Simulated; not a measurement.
Compare A (`C#CS(C)=O`) with its isomer B (`OCC#CS`).

Gas-phase electronic energies from the program, PBE0-D4/def2-TZVP geometries. CBS: MP2 limit from def2 TZ/QZ plus the TZ coupled-cluster correction, frozen cores. Functionals use def2-TZVPP. B3LYP here is the variant with VWN-RPA as its local correlation; programs differ in this. One conformer a species, not always the lowest.

A:

```xyz
9

C     1.583   -1.157    1.236
C     0.563   -0.613    0.902
S    -0.992    0.079    0.596
C    -0.671    0.432   -1.142
O    -1.100    1.371    1.293
H     2.495   -1.627    1.524
H     0.166    1.125   -1.213
H    -0.461   -0.501   -1.666
H    -1.582    0.891   -1.528
```

B:

```xyz
9

O     0.966   -1.046    1.593
C     1.146   -0.011    0.650
C     0.012    0.192   -0.236
C    -0.934    0.329   -0.973
S    -2.179    0.452   -2.089
H     0.635   -1.818    1.127
H     1.330    0.899    1.227
H     2.041   -0.182    0.033
H    -3.017    1.185   -1.331
```

Q: Which is lower in electronic energy at CCSD(T)/CBS, and by how much? (Estimate.)

A: The calculation gave: B, by 20.8 kcal/mol.

Q: Give E(B) − E(A) in kcal/mol with PBE0-D4, MP2/def2-TZVPP, B3LYP-D4, ωB97M-V, HF/def2-TZVPP, PBE-D4, r2SCAN-D4. (An estimate is asked.)

A: The calculation gave: PBE0-D4 -23.0, MP2/def2-TZVPP -21.6, B3LYP-D4 -21.9, ωB97M-V -22.8, HF/def2-TZVPP -29.3, PBE-D4 -19.7, r2SCAN-D4 -19.4. None reverses the order clearly.

Q: Does the order hold for the free energy at 298.15 K (harmonic terms from PBE0-D4)? (Best estimate.)

A: The calculation gave: Yes: G(B) − G(A) = -21.0 kcal/mol, for one conformer each.

Largest T1 diagnostic: 0.016.

From r2SCAN to r2SCAN0 (25 % exact exchange), in def2-TZVPP and without D4, E(B) − E(A) moves by −3.1 kcal/mol. The D4 term adds +1.2 kcal/mol with B3LYP and +0.6 kcal/mol with PBE0; it sums over pairs of atoms, weighted by their polarisabilities, and B3LYP, whose exchange is more repulsive, gets the larger term.

Wall-clock times of runs on species here (9 atoms): PBE-D4/def2-TZVPP single point (2 runs), 2.9 to 3.4 s each; r2SCAN-D4/def2-TZVPP single point (2 runs), 4.3 to 6.5 s each; B3LYP-D4/def2-TZVPP single point (2 runs), 5.5 to 6 s each; wB97M-V/def2-TZVPP single point (2 runs), 9.5 to 15 s each; PBE0-D4/def2-TZVP relaxation (2 runs), 36 to 45 s each; PBE0-D4/def2-TZVP vibrational analysis (2 runs), 2.1 to 2.9 min each. They ran on 2 threads of Arm Neoverse V1 (where recorded). Some hosts were shared with other jobs. The program was a development build.
